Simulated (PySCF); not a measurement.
Bonds (- single, = double, # triple, : aromatic): C1-C2 1.515 Å, C2-C3 1.517 Å, C2-N4 1.512 Å, N4=O5 1.208 Å, N4-O6 1.209 Å. C1 carries H7, H8, H9; C2 carries H10; C3 carries H11, H12, H13. Formal charges: N4 +1, O6 -1.

Geometry: PBE0-D3(BJ)/def2-SVP; GIAO absolute shieldings from PySCF 2.14.0 with density-fitted response routines, gas phase, non-relativistic, averaged over equivalent atoms.

At PBE/pcSseg-1 (137 basis functions, 14 s wall time on 1 thread of an Arm Neoverse V2, shared host):
```tsv
atoms	σ (ppm)
C2	98.4
C1/C3	156.6
N4	-139.5
O5/O6	-308.2
H10	26.98
H7/H8/H9/H11/H12/H13	29.76
```

Predict the values at OPBE/pcSseg-1 on the same geometry.

Answers


```json
{"atoms": "C2", "σ at OPBE/pcSseg-1": "108.1", "change": "+9.7"}
{"atoms": "C1/C3", "σ at OPBE/pcSseg-1": "162.7", "change": "+6.1"}
{"atoms": "N4", "σ at OPBE/pcSseg-1": "-117.6", "change": "+21.9"}
{"atoms": "O5/O6", "σ at OPBE/pcSseg-1": "-288.2", "change": "+20.0"}
{"atoms": "H10", "σ at OPBE/pcSseg-1": "27.05", "change": "+0.07"}
{"atoms": "H7/H8/H9/H11/H12/H13", "σ at OPBE/pcSseg-1": "29.80", "change": "+0.04"}
```

The largest change is at N4 (nitrogen bonded to C, 2 O). Cost: 137 basis functions, 14 s wall time on 1 thread of an Arm Neoverse V2, shared host.
